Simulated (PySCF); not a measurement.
# C4H6O (CH3O ... C3H3): the cost of one run

Programs: PySCF 2.14.0, with routines of our own; each step states its level. All values are computed. Atoms count from 0.

## Step 1: The system as given

11 atoms, charge 0, high-spin multiplicity 3; geometry from: GFN2-xTB fragments, placed rigidly.

The system (radical pair): CH3O···C3H3. The radical centres are 2.97 Å apart, edge to face; the spin sites are atoms 0, 1, 2, 3, 4 (1 unpaired) and atoms 5, 6, 7, 8, 9, 10 (1 unpaired).

## Step 2: Magnetic exchange: CASSCF and SC-NEVPT2/def2-SVP (2,2)

What the job is given:

```
{"job": {"kind": "cas", "basis": "def2-SVP", "active": "magnetic", "zfs": true}, "charge": 0, "high_spin_multiplicity": 3, "spin_sites": [[[0, 1, 2, 3, 4], 1], [[5, 6, 7, 8, 9, 10], 1]]}
C     -0.181100    -0.005600    -2.113900
O     -1.419900     0.547400    -2.264500
H      0.624900     0.686400    -2.246900
H     -0.041300    -1.059900    -2.263100
H     -2.096400    -0.134800    -2.203900
C      0.518900    -0.005600     0.774100
C      0.519500    -0.006000     2.126000
C      0.519100    -0.005600     3.345300
H     -0.406200    -0.005500     0.226900
H      1.443700    -0.005500     0.226400
H      0.518700    -0.005400     4.393600
```

Level: CASSCF and SC-NEVPT2/def2-SVP spin states, gas phase.

On the command line:

```
> OMP_NUM_THREADS=1 python exch_run.py task.json out
```

The driver reads the jobs from task.json and runs them one after another.

**Question.** How long does this run take on 1 thread of Arm Neoverse V2, shared host?

About 3.3 s.
